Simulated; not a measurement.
bcc Li, treated with PBE (PAW).

A relaxed, unreconstructed slab of the (211) face has 12 atoms, two equal faces of 14.440 Å² each and an energy of -2455.2732 eV. A bulk cell of 6 atoms with the same orientation and in-plane k mesh has -1228.1208 eV. Energies are extrapolated to zero smearing.

Settings: plane-wave cutoff 500 eV, 12×18×1 k mesh (along the axes of the cell as run), Fermi–Dirac smearing 0.1 eV, scalar-relativistic PAW data made under PBE.

Worked out: γ = (E_slab − N E_bulk per atom)/2A = [-2455.2732 − 12 × (-1228.1208/6)]/(2 × 14.440) = 0.0335 eV/Å². With 16.022 J/m² per eV/Å² this is 0.54 J/m², or 0.48 eV per surface cell and face.

The program is an electronic-structure code.
